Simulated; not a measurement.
Program: an electronic-structure code.

input.yaml

```yaml
crystal:
  periodic: [false, false, false]
  atoms:
    - { symbol: C, position_ang: [-0.037377, 0.93094, -0.238328] }
    - { symbol: C, position_ang: [0.392442, -0.481177, 0.198523] }
    - { symbol: "N", position_ang: [1.489432, -0.939893, 0.535483] }
    - { symbol: O, position_ang: [-0.895273, -1.277222, 0.134184] }
    - { symbol: H, position_ang: [-0.485576, 0.934683, -1.261098] }
    - { symbol: H, position_ang: [-0.820461, 1.356696, 0.434353] }
    - { symbol: H, position_ang: [0.846653, 1.598483, -0.229529] }
    - { symbol: H, position_ang: [-0.489841, -2.12251, 0.426411] }
total_charge: -1
basis:
  gaussian: { orbitals: def2-SVP }
hamiltonian:
  xc: pbe
  dispersion: d4
md:
  timestep: 0.5
  n_steps: 25
  ensemble: nve
  temperature: 200.0
  initial_velocities: maxwell_boltzmann
  seed: 177166
  temperature_schedule: [{ n_steps: 10, end_temperature: 100.0 }]
scf:
  lower_state_search: "off"
```

Command:

```bash
$ dft run input.yaml --threads 1 --pin off --max-ram 2048MiB --backend cpu --events-out ev --progress --plain --runs-dir out
```

**Question.** What happens when this is run?

**Answer.** The input was rejected before any iteration.

```
Error: invalid value for `md.temperature_schedule`: only applies to ensemble: nvt_langevin, nvt_nose_hoover or npt_langevin, whose set-point it moves — drop it or switch ensemble
```

Run time: the PBE-D4/def2-SVP dynamics run behind this (8 atoms in its input) lasted 0.01 s of wall time on one thread of Intel Xeon Platinum 8559C (Emerald Rapids). The host was shared with other jobs. The program was a development build.
